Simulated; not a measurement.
Input file for the program: R-wB97X-V/def2-TZVPPD on CH4O (SMILES CO). Files ending in .json are basis or fitting sets from the Basis Set Exchange.

Input:
```yaml
crystal:
  periodic: [false, false, false]
  atoms:
    - {symbol: C, position_ang: [0.67965386, 0.15442824, -0.06062472]}
    - {symbol: O, position_ang: [-0.51370295, 0.21170296, 0.72398516]}
    - {symbol: H, position_ang: [1.01781459, -0.87471143, -0.20691514]}
    - {symbol: H, position_ang: [1.44326810, 0.69474244, 0.49463225]}
    - {symbol: H, position_ang: [0.53995054, 0.63631019, -1.03192095]}
    - {symbol: H, position_ang: [-1.21288817, -0.27053569, 0.27076375]}
basis:
  gaussian:
    orbitals: def2-TZVPPD.json
hamiltonian:
  xc: {name: wB97X-V}
scf: {lower_state_search: off}
```

Give the final energy of this run.

-115.7342 hartree.
